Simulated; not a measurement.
Question: Name a neutral molecule of C, N, P, S and H with LUMO energy (B3LYP/def2-TZVPP) between -0.55 and -0.25 eV and LUMO energy (PBE/def2-TZVPP) between -1.20 and -0.90 eV (PBE0-D4/def2-TZVP geometry).

Answer: `NCSP` (-0.41 eV, -1.09 eV). Other molecules can fit too; these were computed, each in one conformer that needn't be the lowest.

B3LYP here is the variant with VWN-RPA as its local correlation; programs differ in this.

Wall-clock time of a run on this molecule: PBE0-D4/def2-TZVP vibrational analysis, 3.3 min. It ran on 2 threads of Arm Neoverse V1. Shared host; development build.
